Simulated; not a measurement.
Input:

Input:
```yaml
crystal:
  periodic: [false, false, false]
  atoms:
    - {symbol: P, position_ang: [0.00516854, -0.00153424, 0.11648047]}
    - {symbol: H, position_ang: [-0.05009241, 1.03292111, -0.85964720]}
    - {symbol: H, position_ang: [-0.02743573, -1.00990756, -0.88755990]}
basis:
  gaussian:
    orbitals: def2-TZVPD
hamiltonian:
  xc: {name: PBE0}
total_charge: 1
magnetization: {spin_polarized: true, initial_magnetization: 2}
```

What final total energy does it print?

-341.97593 Eh (PBE0/def2-TZVPD). The basis has 61 functions.

This state (charge 1, triplet) is run at the relaxed geometry of the species with charge 0 and multiplicity 2.
